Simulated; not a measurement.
# AlF2H2 with multiplicity 2: two geometries relaxed

Are the two ends of the reaction (atom abstraction by a radical) separate minima, and which lies lower? Each is relaxed from a guess. Meant to form: F2–F5; to break: Al1–F2. The start is a guess near the saddle point, from which both ends are pulled out.

All numbers below are computed with an electronic-structure code (UKS PBE-D4/def2-SVP).

### Step 1. The structure to begin with

Bond lengths: Al1–F2 1.940 Å, Al1–H3 1.560 Å, Al1–H4 1.560 Å. Angles: F2–Al1–H3 120.0°, F2–Al1–H4 120.0°, H3–Al1–H4 120.0°.

Coordinates:

```xyz
5

Al    0.0000    0.0000    0.0000
F     0.0000    0.0000    1.9400
H     1.3510    0.0000   -0.7800
H    -1.3510    0.0000   -0.7800
F     0.0000    0.0000    3.3800
```

### Step 2. A restrained relaxation towards end A

Springs on the bonds that form and break draw the guess towards this end; the thresholds are loose.

input.yaml

```yaml
crystal:
  periodic: [false, false, false]
  atoms:
    - { symbol: Al, position_ang: [0.0, 0.0, 0.0] }
    - { symbol: F, position_ang: [0.0, 0.0, 1.94] }
    - { symbol: H, position_ang: [1.351, 0.0, -0.78] }
    - { symbol: H, position_ang: [-1.351, 0.0, -0.78] }
    - { symbol: F, position_ang: [0.0, 0.0, 3.38] }
magnetization:
  spin_polarized: true
  initial_magnetization: 1
basis:
  gaussian: { orbitals: def2-SVP }
hamiltonian:
  xc: pbe
  dispersion: d4
relax:
  f_tol: 0.15
  max_steps: 25
  restrain:
    - { distance: [1, 4], at: 2.34, k: 30.0 }
    - { distance: [0, 1], at: 1.69, k: 30.0 }
output:
  orbitals: {}
```

On the command line:

```bash
$ dft run input.yaml --threads 1 --pin off --max-ram 2048MiB --backend cpu --events-out ev --progress --plain --runs-dir out
```

What it wrote:

```text
Warning: RAYON_NUM_THREADS=1 ignored (pool sized by the plan → 1); use --threads N
The last accepted step is kept in <dir> (removed where the run ends without a failure and the disk answers)
Engine: dft, aarch64-unknown-linux-gnu
Functional definition: PBE
  parameter kappa = 0.804
  parameter beta = 0.06672455060314922
  exchange = pbe_x(kappa = kappa, mu = beta*pi^2/3)
  correlation = pbe_c(beta = beta)
605 factors; their error is unknown
mean field evaluation 1: about -12040.5893 eV, gradient 2.4e1 eV
mean field evaluation 2: about -11924.1046 eV, gradient 1.4e2 eV
mean field evaluation 4: about -12042.5948 eV, gradient 1.1e1 eV
mean field evaluation 8: about -12042.9696 eV, gradient 1.7e-1 eV
mean field evaluation 16: about -12042.9338 eV, gradient 8.4e-6 eV
mean field evaluation 32: about -12041.5301 eV, gradient 5.2e0 eV
mean field -12042.93382458 eV, -442.5696550595 hartree, gradient 8.4e-6 eV, S^2 0.751567; 3 other end points of the search recorded, 0 dependent functions left out
the calculation of the forces begins
reference -12042.93385765 eV, -442.5696562748 hartree; 17, 16 occupied and 39, 40 virtual orbitals, 605 factors
relax step   1: F+E_penalty+E_count = -12042.97832253 eV  Δ(F+E_penalty+E_count) = +0.000e0 eV  max|allowed force component| = 1.288e1 eV/Å  E_restraint = 13.08750000 eV  max|allowed force component, restraints' pulls added| = 4.738e1 eV/Å  Δτ_max = 0.0000 Å  (104 SCF iters, accepted)
  distance F 1 - F 4 = 1.4400 Å
  distance Al 0 - F 1 = 1.9400 Å
these checks for a lower state are left out or cut short: starts, cluster_reference, orbital_swaps, neighbouring_geometries, increment
605 factors; their error is unknown
mean field -12045.40711668 eV, -442.6605468678 hartree, gradient 1.1e-5 eV, S^2 0.750962; 0 other end points of the search recorded, 0 dependent functions left out
the calculation of the forces begins
reference -12045.40714910 eV, -442.6605480592 hartree; 17, 16 occupied and 39, 40 virtual orbitals, 605 factors
relax step   2: F+E_penalty+E_count = -12045.45051221 eV  Δ(F+E_penalty+E_count) = -2.472e0 eV  max|allowed force component| = 3.268e0 eV/Å  E_restraint = 4.17726492 eV  max|allowed force component, restraints' pulls added| = 2.128e1 eV/Å  Δτ_max = 0.1950 Å  (36 SCF iters, accepted)
  distance F 1 - F 4 = 1.8182 Å
  distance Al 0 - F 1 = 1.7688 Å
these checks for a lower state are left out or cut short: starts, cluster_reference, orbital_swaps, neighbouring_geometries, increment
605 factors; their error is unknown
mean field -12045.66205851 eV, -442.6699158072 hartree, gradient 8.5e-6 eV, S^2 0.750870; 0 other end points of the search recorded, 0 dependent functions left out
the calculation of the forces begins
reference -12045.66209166 eV, -442.6699170254 hartree; 17, 16 occupied and 39, 40 virtual orbitals, 605 factors
relax step   3: F+E_penalty+E_count = -12045.70373329 eV  Δ(F+E_penalty+E_count) = -2.532e-1 eV  max|allowed force component| = 1.503e0 eV/Å  E_restraint = 0.41937432 eV  max|allowed force component, restraints' pulls added| = 4.762e0 eV/Å  Δτ_max = 0.1964 Å  (42 SCF iters, accepted)
  distance F 1 - F 4 = 2.1798 Å
  distance Al 0 - F 1 = 1.6421 Å
these checks for a lower state are left out or cut short: starts, cluster_reference, orbital_swaps, neighbouring_geometries, increment
605 factors; their error is unknown
mean field evaluation 64: about -12045.6742 eV, gradient 1.5e-5 eV
mean field -12045.67424801 eV, -442.6703637632 hartree, gradient 1.0e-5 eV, S^2 0.750846; 0 other end points of the search recorded, 0 dependent functions left out
the calculation of the forces begins
reference -12045.67428178 eV, -442.6703650042 hartree; 17, 16 occupied and 39, 40 virtual orbitals, 605 factors
relax step   4: F+E_penalty+E_count = -12045.71432455 eV  Δ(F+E_penalty+E_count) = -1.059e-2 eV  max|allowed force component| = 5.351e-1 eV/Å  E_restraint = 0.00213849 eV  max|allowed force component, restraints' pulls added| = 8.439e-1 eV/Å  Δτ_max = 0.1199 Å  (42 SCF iters, accepted)
  distance F 1 - F 4 = 2.3340 Å
  distance Al 0 - F 1 = 1.7003 Å
these checks for a lower state are left out or cut short: starts, cluster_reference, orbital_swaps, neighbouring_geometries, increment
605 factors; their error is unknown
mean field -12045.68584883 eV, -442.6707900852 hartree, gradient 8.4e-6 eV, S^2 0.750844; 0 other end points of the search recorded, 0 dependent functions left out
the calculation of the forces begins
reference -12045.68588243 eV, -442.6707913203 hartree; 17, 16 occupied and 39, 40 virtual orbitals, 605 factors
relax step   5: F+E_penalty+E_count = -12045.72599672 eV  Δ(F+E_penalty+E_count) = -1.167e-2 eV  max|allowed force component| = 2.080e-1 eV/Å  E_restraint = 0.00073780 eV  max|allowed force component, restraints' pulls added| = 7.015e-2 eV/Å  Δτ_max = 0.0397 Å  (39 SCF iters, accepted)
  distance F 1 - F 4 = 2.3330 Å
  distance Al 0 - F 1 = 1.6891 Å
605 factors; their error is unknown
mean field evaluation 96: about -12045.4484 eV, gradient 1.2e-2 eV
mean field evaluation 128: about -12045.4484 eV, gradient 3.6e-6 eV
mean field evaluation 160: about -12045.4417 eV, gradient 7.1e-1 eV
mean field -12045.68584883 eV, -442.6707900852 hartree, gradient 8.1e-6 eV, S^2 0.750844; 12 other end points of the search recorded, 0 dependent functions left out
the calculation of the forces begins
reference -12045.68588243 eV, -442.6707913203 hartree; 17, 16 occupied and 39, 40 virtual orbitals, 605 factors
Total energy: -12045.72603033 eV, -442.6722667284 hartree
Atom 0 at    -0.000000     0.000000    -0.115926 Å, force    -0.000000     0.000000     0.097558 eV/Å
Atom 1 at    -0.000000    -0.000000     1.573160 Å, force     0.000000    -0.000000     0.208035 eV/Å
Atom 2 at     1.427590     0.000000    -0.801720 Å, force     0.056990    -0.000000    -0.050786 eV/Å
Atom 3 at    -1.427590     0.000000    -0.801720 Å, force    -0.056990    -0.000000    -0.050786 eV/Å
Atom 4 at     0.000000     0.000000     3.906207 Å, force     0.000000     0.000000    -0.204021 eV/Å
Dipole moment:     0.000000     0.000000    -0.485586 e Å
```

Run time: 26 s. Hardware: 1 thread of Arm Neoverse V1, shared host; peak memory 0.13 GiB.

Relaxation path:

```tsv
step	energy from step 1 (eV)	largest force component (eV/Å)
1	0.0000	12.8770
2	-2.4722	3.2678
3	-2.7254	1.5028
4	-2.7360	0.5351
5	-2.7477	0.2080
```

Step 1 is the start. Energies and forces in the table leave out the springs, which the log lists apart; the run stops on the force with the springs' pull added.

After: Bond lengths: Al1–F2 1.689 Å, Al1–H3 1.584 Å, Al1–H4 1.584 Å. Angles: F2–Al1–H3 115.7°, F2–Al1–H4 115.7°, H3–Al1–H4 128.7°.

### Step 3. End point A

It starts where the restrained run ended.

input.yaml

```yaml
crystal:
  periodic: [false, false, false]
  atoms:
    - { symbol: Al, position_ang: [0.0, 0.0, -0.115926] }
    - { symbol: F, position_ang: [0.0, 0.0, 1.57316] }
    - { symbol: H, position_ang: [1.42759, 0.0, -0.80172] }
    - { symbol: H, position_ang: [-1.42759, 0.0, -0.80172] }
    - { symbol: F, position_ang: [0.0, 0.0, 3.906207] }
magnetization:
  spin_polarized: true
  initial_magnetization: 1
basis:
  gaussian: { orbitals: def2-SVP }
hamiltonian:
  xc: pbe
  dispersion: d4
relax:
  f_tol: 0.03
  max_steps: 50
```

On the command line:

```bash
$ dft run input.yaml --threads 1 --pin off --max-ram 2048MiB --backend cpu --events-out ev --progress --plain --runs-dir out
```

What it wrote:

```text
Warning: RAYON_NUM_THREADS=1 ignored (pool sized by the plan → 1); use --threads N
The last accepted step is kept in <dir> (removed where the run ends without a failure and the disk answers)
Engine: dft, aarch64-unknown-linux-gnu
Functional definition: PBE
  parameter kappa = 0.804
  parameter beta = 0.06672455060314922
  exchange = pbe_x(kappa = kappa, mu = beta*pi^2/3)
  correlation = pbe_c(beta = beta)
605 factors; their error is unknown
mean field evaluation 1: about -12031.7611 eV, gradient 4.6e1 eV
mean field evaluation 2: about -11638.7986 eV, gradient 1.7e2 eV
mean field evaluation 4: about -11966.2314 eV, gradient 9.1e1 eV
mean field evaluation 8: about -12045.4206 eV, gradient 3.4e0 eV
mean field evaluation 16: about -12045.4484 eV, gradient 8.3e-3 eV
mean field evaluation 32: about -12045.6858 eV, gradient 6.8e-7 eV
mean field evaluation 64: about -12045.4475 eV, gradient 4.7e-1 eV
mean field evaluation 96: about -12045.4881 eV, gradient 1.7e0 eV
mean field -12045.68584870 eV, -442.6707900808 hartree, gradient 3.3e-7 eV, S^2 0.750844; 11 other end points of the search recorded, 0 dependent functions left out
the calculation of the forces begins
reference -12045.68588231 eV, -442.6707913159 hartree; 17, 16 occupied and 39, 40 virtual orbitals, 605 factors
relax step   1: F+E_penalty+E_count = -12045.72599660 eV  Δ(F+E_penalty+E_count) = +0.000e0 eV  max|allowed force component| = 2.080e-1 eV/Å  Δτ_max = 0.0000 Å  (395 SCF iters, accepted)
these checks for a lower state are left out or cut short: starts, cluster_reference, orbital_swaps, neighbouring_geometries, increment
605 factors; their error is unknown
mean field evaluation 128: about -12045.7002 eV, gradient 7.9e-6 eV
mean field -12045.70024283 eV, -442.6713190552 hartree, gradient 7.9e-6 eV, S^2 0.750856; 0 other end points of the search recorded, 0 dependent functions left out
the calculation of the forces begins
reference -12045.70027624 eV, -442.6713202829 hartree; 17, 16 occupied and 39, 40 virtual orbitals, 605 factors
relax step   2: F+E_penalty+E_count = -12045.74094524 eV  Δ(F+E_penalty+E_count) = -1.495e-2 eV  max|allowed force component| = 1.756e-1 eV/Å  Δτ_max = 0.0591 Å  (38 SCF iters, accepted)
these checks for a lower state are left out or cut short: starts, cluster_reference, orbital_swaps, neighbouring_geometries, increment
605 factors; their error is unknown
mean field -12045.68983908 eV, -442.6709367242 hartree, gradient 2.0e-5 eV, S^2 0.750911; 0 other end points of the search recorded, 0 dependent functions left out
the calculation of the forces begins
reference -12045.68987205 eV, -442.6709379359 hartree; 17, 16 occupied and 39, 40 virtual orbitals, 605 factors
relax step   3: F+E_penalty+E_count = -12045.73232473 eV  Δ(F+E_penalty+E_count) = +8.621e-3 eV  max|allowed force component| = 3.555e-1 eV/Å  Δτ_max = 0.1881 Å  (32 SCF iters, rejected (line search))
these checks for a lower state are left out or cut short: starts, cluster_reference, orbital_swaps, neighbouring_geometries, increment
605 factors; their error is unknown
mean field -12045.70668896 eV, -442.6715559461 hartree, gradient 1.0e-5 eV, S^2 0.750877; 0 other end points of the search recorded, 0 dependent functions left out
the calculation of the forces begins
reference -12045.70672212 eV, -442.6715571648 hartree; 17, 16 occupied and 39, 40 virtual orbitals, 605 factors
relax step   4: F+E_penalty+E_count = -12045.74797892 eV  Δ(F+E_penalty+E_count) = -7.034e-3 eV  max|allowed force component| = 3.671e-1 eV/Å  Δτ_max = 0.0710 Å  (34 SCF iters, accepted)
these checks for a lower state are left out or cut short: starts, cluster_reference, orbital_swaps, neighbouring_geometries, increment
605 factors; their error is unknown
mean field -12045.70954037 eV, -442.6716607335 hartree, gradient 7.8e-6 eV, S^2 0.750881; 0 other end points of the search recorded, 0 dependent functions left out
the calculation of the forces begins
reference -12045.70957352 eV, -442.6716619518 hartree; 17, 16 occupied and 39, 40 virtual orbitals, 605 factors
relax step   5: F+E_penalty+E_count = -12045.75107885 eV  Δ(F+E_penalty+E_count) = -3.100e-3 eV  max|allowed force component| = 2.554e-2 eV/Å  Δτ_max = 0.0227 Å  (36 SCF iters, accepted)
605 factors; their error is unknown
mean field evaluation 160: about -12045.7489 eV, gradient 1.1e-1 eV
mean field evaluation 192: about -12045.2688 eV, gradient 2.1e-5 eV
mean field evaluation 224: about -12045.2562 eV, gradient 1.1e0 eV
mean field -12045.70954037 eV, -442.6716607335 hartree, gradient 7.5e-6 eV, S^2 0.750881; 11 other end points of the search recorded, 0 dependent functions left out
the calculation of the forces begins
reference -12045.70957352 eV, -442.6716619518 hartree; 17, 16 occupied and 39, 40 virtual orbitals, 605 factors
Total energy: -12045.75111200 eV, -442.6731884628 hartree
Atom 0 at    -0.000000     0.000000    -0.076765 Å, force     0.000000     0.000000     0.025537 eV/Å
Atom 1 at    -0.000000    -0.000000     1.616096 Å, force    -0.000000    -0.000000    -0.016195 eV/Å
Atom 2 at     1.430575    -0.000000    -0.766378 Å, force     0.001359    -0.000000    -0.005728 eV/Å
Atom 3 at    -1.430575    -0.000000    -0.766378 Å, force    -0.001359    -0.000000    -0.005728 eV/Å
Atom 4 at     0.000000     0.000000     3.753426 Å, force     0.000000    -0.000000     0.002113 eV/Å
Dipole moment:     0.000000     0.000000    -0.542130 e Å
```

It took 34 s on 1 thread of Arm Neoverse V1, shared host; peak memory 0.13 GiB.

The steps of the relaxation:

```tsv
step	energy from step 1 (eV)	largest force component (eV/Å)
1	0.0000	0.2080
2	-0.0149	0.1756
3x	-0.0063	0.3555
4	-0.0220	0.3671
5	-0.0251	0.0255
```

Step 1 is the start. 1 step was tried and not accepted (marked x).

After: Bond lengths: Al1–F2 1.693 Å, Al1–H3 1.588 Å, Al1–H4 1.588 Å. Angles: F2–Al1–H3 115.7°, F2–Al1–H4 115.7°, H3–Al1–H4 128.5°.

(Continued in part 2 of 2.)
